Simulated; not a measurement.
`CC(C)(F)Cl` + H–F → `CC(C)(F)F` + HCl at 400 K and 1 bar (substitution at a C–Cl bond).

Isolated molecules relaxed with PBE0-D4/def2-TZVP; ΔE leaves out vibrations. CCSD(T)/CBS is the MP2 limit (def2-TZVPP, def2-QZVPP) plus CCSD(T) − MP2 in def2-TZVPP, frozen cores. This one scheme is used for every species.

| species | CCSD(T)/CBS energy (Eh) | H − E (kJ/mol) | S (J/(mol·K)) |
| --- | --- | --- | --- |
| `CC(C)(F)Cl` | -677.35124 | 255.8 | 349.1 |
| H–F | -100.39570 | 36.5 | 182.2 |
| `CC(C)(F)F` | -317.36969 | 258.5 | 332.2 |
| HCl | -460.38127 | 29.6 | 195.4 |

H − E and S are ideal-gas, rigid-rotor, harmonic terms from PBE0-D4/def2-TZVP. 1 Eh = 2625.50 kJ/mol, R = 8.31446 J/(mol·K).

Problem. By hand: ΔE, ΔH, ΔS and ΔG.

Solution. ΔE = (-317.36969) + (-460.38127) − (-677.35124) − (-100.39570) = -0.00402 Eh = -10.6 kJ/mol. Δ(H − E) = 258.5 + 29.6 − 255.8 − 36.5 = -4.2, so ΔH = -14.8 kJ/mol. ΔS = 332.2 + 195.4 − 349.1 − 182.2 = -3.7 J/(mol·K). ΔG = -14.8 − 400 × (-3.7)/1000 = -13.3 kJ/mol.

Problem. By hand: the equilibrium constant, and the temperature at which ΔG would vanish if ΔH and ΔS stayed fixed.

Solution. log₁₀ K = −ΔG/(RT ln 10) = 1.7. ΔG = 0 at ΔH/ΔS = 4000 K, far beyond where these terms or the molecules hold.

The number of gas molecules stays the same, so ΔS is small and ΔH decides. A doubt of 5 kJ/mol in ΔE shifts log₁₀ K by 0.7 here. These are equilibria of isolated gas molecules and say nothing of rates. Largest T1 diagnostic: 0.011 (customary marks: 0.02 for closed shells, 0.045 for open ones).

Wall times of runs on species here (2 to 11 atoms): CCSD(T)/def2-QZVPP single point (2 runs), 0.75 to 0.95 s each on 2 threads; PBE0-D4/def2-TZVP relaxation (4 runs), 0.65 to 21 s each on 2 to 4 threads; MP2/def2-QZVPP single point (2 runs), 18 to 23 s each on 4 threads; CCSD(T)/def2-TZVPP single point (4 runs), 0.25 s to 2.8 min each on 2 to 4 threads. They ran on Arm Neoverse V1 or Arm Neoverse V2 (where recorded). Some hosts were shared, and the program was a development build.
